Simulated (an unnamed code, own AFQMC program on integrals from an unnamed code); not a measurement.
Two steps: the unnamed code writes the Fock matrix and Cholesky factors of the valence space, and afqmc projects on them the lowest state that overlaps trial and start.

```yaml
crystal:
  periodic: [false, false, false]
  atoms:
    - {symbol: Si, position_ang: [0.000000, 0.335954, 0.481208]}
    - {symbol: O, position_ang: [0.000000, -0.567940, -0.908067]}
    - {symbol: H, position_ang: [0.000000, 1.171239, 1.765031]}
    - {symbol: H, position_ang: [0.000000, -1.517245, -0.759466]}
basis:
  gaussian: {orbitals: cc-pVDZ}
magnetization: {spin_polarized: false}
correlation: {method: ccsd_t, electrons: outside_noble_gas, hamiltonian_folder: ham}
```

```sh
$ dft run in.yaml --threads 1 --pin off --events-out ev --progress --plain --max-ram 1382MiB
```

afqmc runs on the folder ham with

```
--method phaseless --trial hf --walkers 120 --populations 1 --least-time 40 --time-step 0.005 --steps-per-block 20 --equilibration-blocks 112 --max-blocks 600 --target-error 0.00126 --factor-cut 1e-05 --seed 39 --taylor-order 6
```

Times are imaginary, in 1/Eh. The walk had a cap of 513 s.

Output of the walk:

```
orbitals 36  electrons 6 6  factors 267 of 399
reference energy -364.76914480 Eh
CCSD correlation -0.32369361 Eh in 19 cycles, weight of the determinant in the CISD state 0.7719
energy of the start -364.769145 Eh
 block  time / (1/Eh)  mean weight  energy / Eh
     1     0.100  1.0010  -364.851322
     2     0.200  1.0034  -364.908988
     3     0.300  1.0010  -364.932212
     4     0.400  1.0024  -364.957613
     5     0.500  1.0022  -364.974385
     7     0.700  1.0022  -365.014308
     9     0.900  1.0010  -365.015039
    18     1.800  1.0017  -365.113858
    52     5.200  0.9991  -365.096532
    86     8.600  0.9999  -365.082083
   120    12.000  1.0004  -365.122983
   154    15.400  0.9959  -365.080977
   188    18.800  1.0020  -365.147227
   222    22.200  1.0012  -365.107602
   256    25.600  0.9998  -365.127686
   290    29.000  1.0012  -365.127495
   324    32.400  0.9983  -365.062089
   358    35.800  1.0009  -365.173023
   392    39.200  1.0005  -365.114111
   426    42.600  0.9981  -365.097295
   460    46.000  0.9975  -365.069581
   494    49.400  0.9973  -365.070900
   528    52.800  0.9986  -365.073432
   562    56.200  0.9987  -365.021622
   596    59.600  0.9989  -365.163023
   630    63.000  1.0011  -365.162621
   664    66.400  0.9989  -365.134936
   698    69.800  1.0009  -365.157322
blocks merged  error / Eh  count
     1  0.001473  600
     2  0.001945  300
     4  0.002552  150
     8  0.003136  75
    16  0.003605  37
    32  0.003768  18
    64  0.003450  9
energy -365.108553 +/- 0.003768 Eh
(rows thinned)
```

The run passed its tests (sampling time, drift between the halves within three errors, error under three times the target), which doesn't prove that it has relaxed.

Against this walk (error 102.5 meV) on the same determinant: CCSD(T) 1.4 meV lower (within the noise), CCSDT(Q) 152.1 meV lower (within the noise), a separate phaseless walk with a CISD trial and standard settings 14.6 ± 106.2 meV higher (within the noise). The error is statistical and leaves out the bias of the constraint. None of these is a sure reference here.

Cautions: constraint bias not in the error; error above the target (102.5 against 34.3 meV); higher spins were not checked; restricted determinant unstable towards unrestricted (UHF 1.69 eV lower, ⟨S²⟩ 1.01); strong correlation (T1 0.030, weight of the determinant 0.77, largest double 0.31); the CCSDT(Q) amplitudes may be one of several solutions (largest double 0.58); CCSDT(Q) on the UHF determinant differs (581 meV lower), perhaps since the unrestricted series falls towards higher spin; the bias of populations of 120 walkers isn't removed.

The walk took 84 s on 1 thread of AMD EPYC 9R14 (Zen 4) (shared host). The log's last line is the phaseless energy.

CCSDT and higher add their correlation energy to the determinant of the CCSD(T) run, since their own runs factorise the integrals more tightly (a shift of under 2 meV). A walk keeps the symmetry of its determinant, which the program's search chose and which needn't be the lowest solution, so a lower state of the same spin and another symmetry isn't excluded.
